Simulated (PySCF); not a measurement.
Ground-state electric properties of a mixed set of molecules.

All values: wB97X-D/def2-SVPD (PySCF) at PBE0-D3(BJ)/def2-SVP geometries, gas phase, one conformer each. Core orbitals are frozen in the response; Δα² is half the sum of the squared differences of the principal polarisabilities.

Problem. Rank by HOMO–LUMO gap, lowest first.
A. `C=C(CC)B(OC)OC`
B. `C/C=C\CB(OC)OC`
C. `CC(C)(C)[C@H]1COBO1`
D. `c1cc([N+]([O-])=O)ccc1`

Solution. D (9.04 eV), B (10.22 eV), A (10.61 eV), C (11.85 eV).

Problem. Rank by mean static polarisability, lowest first.
A. `C=C(CC)B(OC)OC`
B. `O=[N+]([O-])C1=CC=CC=C1`
C. `CC(C)(C)[C@H]1COBO1`
D. `N#C/C=C/F`
E. `CC/C=C\B(OC)OC`

Solution. D (6.30 Å³), B (12.57 Å³), C (13.10 Å³), A (14.12 Å³), E (14.46 Å³).

Problem. Rank by polarisability anisotropy Δα, highest first.
A. `CC(C)(C)[C@H]1COBO1`
B. `c1c(cccc1)[N+]([O-])=O`
C. `[CH3:1][CH2:2]/[CH:3]=[CH:4]\[B:5]([O:6][CH3:7])[O:8][CH3:9]` with C1–C2–C3–C4 107°, C3–C4–B5–O6 -17°, C4–B5–O6–C7 180°, C4–B5–O8–C9 -2°
D. `[CH2:1]=[C:2]([CH2:3][CH3:4])[B:5]([O:6][CH3:7])[O:8][CH3:9]` with C1–C2–C3–C4 121°, C1–C2–B5–O6 142°, C2–B5–O6–C7 180°, C2–B5–O8–C9 -5°
E. 3-fluoropropenenitrile, `N#C/C=C/F`

Solution. B (8.32 Å³), C (5.90 Å³), E (4.80 Å³), D (3.67 Å³), A (2.26 Å³).

All values together:

```tsv
SMILES	formula	μ (D)	HOMO (eV)	LUMO (eV)	α (Å³)	Δα (Å³)	electrons	α per electron (Å³)	ΔSCF removal energy (eV)
CC/C=C\B(OC)OC	C6H13BO2	0.84	-9.13	1.20	14.46	5.90	70	0.207	9.25
C/C=C\CB(OC)OC	C6H13BO2	1.70	-8.38	1.84	14.16	3.50	70	0.202	8.56
N#C/C=C/F	C3H2FN	2.95	-10.19	0.09	6.30	4.80	36	0.175	10.73
O=[N+]([O-])c1ccccc1	C6H5NO2	4.65	-9.94	-0.90	12.57	8.32	64	0.196	–
CC(C)(C)[C@H]1COBO1	C6H13BO2	2.34	-9.90	1.94	13.10	2.26	70	0.187	10.08
C=C(CC)B(OC)OC	C6H13BO2	1.19	-9.18	1.43	14.12	3.67	70	0.202	9.31
```

Conformers: `[CH3:1][CH2:2]/[CH:3]=[CH:4]\[B:5]([O:6][CH3:7])[O:8][CH3:9]` with C1–C2–C3–C4 107°, C3–C4–B5–O6 -17°, C4–B5–O6–C7 180°, C4–B5–O8–C9 -2°; `[CH3:1]/[CH:2]=[CH:3]\[CH2:4][B:5]([O:6][CH3:7])[O:8][CH3:9]` with C2–C3–C4–B5 104°, C3–C4–B5–O6 3°, C4–B5–O6–C7 179°, C4–B5–O8–C9 1°; `[CH2:1]=[C:2]([CH2:3][CH3:4])[B:5]([O:6][CH3:7])[O:8][CH3:9]` with C1–C2–C3–C4 121°, C1–C2–B5–O6 142°, C2–B5–O6–C7 180°, C2–B5–O8–C9 -5°.

A dash marks a removal energy that wasn't run or isn't settled.

Problem. By how much does the ΔSCF value exceed −ε(HOMO) over the species that have both?

Solution. By 0.12 to 0.54 eV, 0.23 eV on average, over 5 species.

Cost: 6 timed runs behind this (TDDFT wB97X-D/def2-SVPD; inputs of 7 to 22 atoms) took 21 s to 17 min of wall time each (median 7.7 min), on one thread of various Arm Neoverse and Intel Xeon processors (where recorded). Some hosts were shared with other jobs, which can slow a run.
